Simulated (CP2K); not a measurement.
# PBE/TZV2P-MOLOPT-PBE-GTH (core potential) run of CH2AlN (SMILES N#[C][AlH2])

Aim: the energy change on altering one bond length of CH2AlN at PBE/TZV2P-MOLOPT-PBE-GTH (core potential), from 2 runs. 

Program for the calculation: CP2K 2026.2.

1 further run of the same task is left out (set aside as unsound or not needed).

## 1. The molecule

CH2AlN: 5 atoms, total charge 0, spin state singlet. SMILES: `N#[C][AlH2]`. The coordinates come from a PBE0-D4/def2-TZVP relaxation.

Bond lengths: N1–C2 1.154 Å, C2–Al3 1.938 Å, Al3–H4 1.573 Å, Al3–H5 1.572 Å. Angles: N1–C2–Al3 180.0°, C2–Al3–H4 117.0°, C2–Al3–H5 117.0°, H4–Al3–H5 126.1°.

## 2. A single-point energy at PBE/TZV2P-MOLOPT-PBE-GTH (core potential)

Contents of gas.inp:

```
&GLOBAL
    PROJECT_NAME gas
    RUN_TYPE ENERGY
    PRINT_LEVEL MEDIUM
&END GLOBAL

&FORCE_EVAL
    METHOD QS
    &DFT
        BASIS_SET_FILE_NAME BASIS_MOLOPT_UZH
        POTENTIAL_FILE_NAME POTENTIAL_UZH
        &QS
            METHOD GPW
            EPS_DEFAULT 1.0E-10
        &END QS
        &MGRID
            CUTOFF 400
            REL_CUTOFF 50
            NGRIDS 4
        &END MGRID
        &POISSON
            PERIODIC NONE
            POISSON_SOLVER MULTIPOLE
        &END POISSON
        &SCF
            SCF_GUESS ATOMIC
            EPS_SCF 1.0E-06
            MAX_SCF 100
            ADDED_MOS 5
            &DIAGONALIZATION
                ALGORITHM STANDARD
            &END DIAGONALIZATION
            &MIXING
                METHOD BROYDEN_MIXING
                ALPHA 0.3
                NBUFFER 8
            &END MIXING
        &END SCF
        &XC
            &XC_FUNCTIONAL PBE
            &END XC_FUNCTIONAL
        &END XC
        &PRINT
            &MOMENTS
                PERIODIC F
                REFERENCE COM
                MAX_MOMENT 1
            &END MOMENTS
            &MO ON
                ENERGIES T
                OCCUPATION_NUMBERS T
                NDIGITS 6
                &EACH
                    QS_SCF 0
                &END EACH
                ADD_LAST NUMERIC
            &END MO
            &HIRSHFELD OFF
            &END HIRSHFELD
        &END PRINT
    &END DFT
    &SUBSYS
        &CELL
            ABC 10 10.2 9.5
            PERIODIC NONE
        &END CELL
        &COORD
            N      1.382300    -1.346000     1.394200
            C      0.714200    -0.698000     0.711800
            Al    -0.407200     0.390000    -0.434600
            H     -1.629700    -0.322900    -1.120200
            H     -0.009700     1.903200    -0.592600
        &END COORD
        &TOPOLOGY
            &CENTER_COORDINATES
            &END CENTER_COORDINATES
        &END TOPOLOGY
        &KIND N
            BASIS_SET TZV2P-MOLOPT-PBE-GTH-q5
            POTENTIAL GTH-PBE-q5
        &END KIND
        &KIND C
            BASIS_SET TZV2P-MOLOPT-PBE-GTH-q4
            POTENTIAL GTH-PBE-q4
        &END KIND
        &KIND Al
            BASIS_SET TZV2P-MOLOPT-PBE-GTH-q3
            POTENTIAL GTH-PBE-q3
        &END KIND
        &KIND H
            BASIS_SET TZV2P-MOLOPT-PBE-GTH-q1
            POTENTIAL GTH-PBE-q1
        &END KIND
    &END SUBSYS
&END FORCE_EVAL
```

On the command line:

```console
$ OMP_NUM_THREADS=1 cp2k.psmp gas.inp > gas.out
```

The program printed:

```text
CP2K| version string:                                       CP2K version 2026.2
[...]
 GLOBAL| Method name                                                        CP2K
[...]
 GLOBAL| Run type                                                         ENERGY
[...]
 DFT| Spin restricted Kohn-Sham (RKS) calculation                            RKS
 DFT| Multiplicity                                                             1
[...]
 DFT| Charge                                                                   0
[...]
 FUNCTIONAL| PBE:
 QS| Method:                                                                 GPW
[...]
 QS| Density cutoff [a.u.]:                                                200.0
[...]
 QS| Relative density cutoff [a.u.]:                                        25.0
[...]
                             - Atoms:                                          5
[...]
                             - Spherical basis functions:                    115
[...]
 Number of electrons:                                                         14
[...]
     1 NoMix/Diag. 0.30E+00    1.2     1.51740692       -18.3431532321 -1.83E+01
[...]
    22 Broy./Diag. 0.30E+00    1.5     0.00000053       -18.8095068337  4.70E-08
  *** SCF run converged in    22 steps ***
[...]
  Overlap energy of the core charge distribution:               0.00000729453448
  Self energy of the core charge distribution:                -46.63360843744890
  Core Hamiltonian energy:                                     13.34046719784526
  Hartree energy:                                              20.08441854794534
  Exchange-correlation energy:                                 -5.60079143660335
  Total energy:                                               -18.80950683372716
[...]
                     Mulliken Population Analysis
 #  Atom  Element  Kind  Atomic population                           Net charge
       1     N        1          5.557379                             -0.557379
       2     C        2          3.719142                              0.280858
       3     Al       3          2.501443                              0.498557
       4     H        4          1.111323                             -0.111323
       5     H        4          1.110712                             -0.110712
 # Total charge                             14.000000                 -0.000000
[...]
  Dipole moment [Debye]
    X= -0.1907541E+01 Y=  0.1847591E+01 Z= -0.1964459E+01  Total=      3.3032418
 ENERGY| Total FORCE_EVAL ( QS ) energy [hartree]            -18.809506833727163
[...]
```

Wall time 32 s (1 thread of Arm Neoverse V1, shared host); peak memory 1.4 GiB.

## 3. The distorted shape, same level

Contents of mol.inp:

```
&GLOBAL
  PROJECT mol
  RUN_TYPE ENERGY
  PRINT_LEVEL MEDIUM
&END GLOBAL

&FORCE_EVAL
  METHOD QS
  &DFT
    BASIS_SET_FILE_NAME BASIS_MOLOPT_UZH
    POTENTIAL_FILE_NAME POTENTIAL_UZH
    &QS
      METHOD GPW
      EPS_DEFAULT 1.0E-10
    &END QS
    &MGRID
      CUTOFF 400
      REL_CUTOFF 50
      NGRIDS 4
    &END MGRID
    &POISSON
      PERIODIC NONE
      POISSON_SOLVER MULTIPOLE
    &END POISSON
    &SCF
      SCF_GUESS ATOMIC
      EPS_SCF 1.0E-06
      MAX_SCF 150
      ADDED_MOS 5
      &DIAGONALIZATION
        ALGORITHM STANDARD
      &END DIAGONALIZATION
      &MIXING
        METHOD BROYDEN_MIXING
        ALPHA 0.2
        NBUFFER 8
      &END MIXING
    &END SCF
    &XC
      &XC_FUNCTIONAL PBE
      &END XC_FUNCTIONAL
    &END XC
    &PRINT
      &MOMENTS
        PERIODIC F
        REFERENCE COM
        MAX_MOMENT 1
      &END MOMENTS
      &MO ON
        ENERGIES T
        OCCUPATION_NUMBERS T
        NDIGITS 6
        &EACH
          QS_SCF 0
        &END EACH
        ADD_LAST NUMERIC
      &END MO
      &HIRSHFELD OFF
      &END HIRSHFELD
    &END PRINT
  &END DFT
  &SUBSYS
    &CELL
      ABC 11.4 11.6 10.9
      PERIODIC NONE
    &END CELL
    &COORD
      N      2.727972    -2.651593     2.769872
      C      2.059872    -2.003593     2.087472
      Al    -0.407200     0.390000    -0.434600
      H     -1.629700    -0.322900    -1.120200
      H     -0.009700     1.903200    -0.592600
    &END COORD
    &TOPOLOGY
      &CENTER_COORDINATES
      &END CENTER_COORDINATES
    &END TOPOLOGY
    &KIND N
      BASIS_SET TZV2P-MOLOPT-PBE-GTH-q5
      POTENTIAL GTH-PBE-q5
    &END KIND
    &KIND C
      BASIS_SET TZV2P-MOLOPT-PBE-GTH-q4
      POTENTIAL GTH-PBE-q4
    &END KIND
    &KIND Al
      BASIS_SET TZV2P-MOLOPT-PBE-GTH-q3
      POTENTIAL GTH-PBE-q3
    &END KIND
    &KIND H
      BASIS_SET TZV2P-MOLOPT-PBE-GTH-q1
      POTENTIAL GTH-PBE-q1
    &END KIND
  &END SUBSYS
&END FORCE_EVAL
```

On the command line:

```console
$ OMP_NUM_THREADS=1 cp2k.psmp -i mol.inp > mol.out 2>&1
```

The program printed:

```text
CP2K| version string:                                       CP2K version 2026.2
[...]
 GLOBAL| Method name                                                        CP2K
[...]
 GLOBAL| Run type                                                         ENERGY
[...]
 DFT| Spin restricted Kohn-Sham (RKS) calculation                            RKS
 DFT| Multiplicity                                                             1
[...]
 DFT| Charge                                                                   0
[...]
 FUNCTIONAL| PBE:
 QS| Method:                                                                 GPW
[...]
 QS| Density cutoff [a.u.]:                                                200.0
[...]
 QS| Relative density cutoff [a.u.]:                                        25.0
[...]
                             - Atoms:                                          5
[...]
                             - Spherical basis functions:                    115
[...]
 Number of electrons:                                                         14
[...]
     1 NoMix/Diag. 0.20E+00    2.1     1.49834097       -18.2246627414 -1.82E+01
[...]
    28 Broy./Diag. 0.20E+00    2.6     0.00000065       -18.6485660768 -1.81E-06
  *** SCF run converged in    28 steps ***
[...]
  Overlap energy of the core charge distribution:               0.00000729427656
  Self energy of the core charge distribution:                -46.63360843744890
  Core Hamiltonian energy:                                     13.11430496011979
  Hartree energy:                                              20.32959071918302
  Exchange-correlation energy:                                 -5.45886061297912
  Total energy:                                               -18.64856607684865
[...]
                     Mulliken Population Analysis
 #  Atom  Element  Kind  Atomic population                           Net charge
       1     N        1          5.508709                             -0.508709
       2     C        2          3.975676                              0.024324
       3     Al       3          2.380025                              0.619975
       4     H        4          1.068065                             -0.068065
       5     H        4          1.067525                             -0.067525
 # Total charge                             14.000000                  0.000000
[...]
  Dipole moment [Debye]
    X= -0.6093883E+01 Y=  0.5907762E+01 Z= -0.6259495E+01  Total=     10.5460103
 ENERGY| Total FORCE_EVAL ( QS ) energy [hartree]            -18.648566076848645
[...]
```

Run time: 69 s. Hardware: 1 thread of Arm Neoverse V1, shared host; peak memory 2 GiB.

## 4. Results

Level: PBE/TZV2P-MOLOPT-PBE-GTH (core potential).

| quantity | value |
| --- | --- |
| first shape: total energy | -18.80951 Eh |
| first shape: dipole moment | 3.30 D |
| first shape: HOMO energy | -7.93 eV |
| first shape: LUMO energy | -3.29 eV |
| first shape: HOMO–LUMO gap | 4.64 eV |
| distorted shape: total energy | -18.64857 Eh |
| distorted shape: dipole moment | 10.55 D |
| distorted shape: HOMO energy | -6.08 eV |
| distorted shape: LUMO energy | -5.38 eV |
| distorted shape: HOMO–LUMO gap | 0.70 eV |
| energy change with the C2–Al3 bond stretched from 1.938 to 4.263 Å | 4.379 eV |

**Reading.** With the C2–Al3 bond stretched from 1.938 to 4.263 Å the energy rises by 4.38 eV (423 kJ/mol). The first shape isn't relaxed at this level, so the change isn't measured from a minimum. A restricted reference can't describe the breaking bond well at this length.
